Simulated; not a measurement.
We consider rock-salt SrS, described by PBE (PAW).

Total energies, extrapolated to zero smearing (they compare only within this program, potentials and cutoff; free atoms with spin allowed, lowest state found):

```
system                  energy (eV/atom)
----------------------  ----------------
rock-salt SrS, relaxed        -2225.3075
free Sr atom                  -3542.6090
free S atom                    -899.0015
```

Question: Work out the cohesive energy per atom.

Answer: E_coh = [1 × (-3542.6090) + 1 × (-899.0015)]/2 − (-2225.3075) = 4.50 eV/atom. The reference value is 4.75 ± 0.03 eV/atom (worked out here from tabulated enthalpies at 298 K, copied from a table, unchecked, brought to a static lattice with a Debye model, atoms in their spin–orbit ground levels; inputs from the CRC Handbook), a difference of -0.25 eV/atom.

The PAW data were made under PBE.
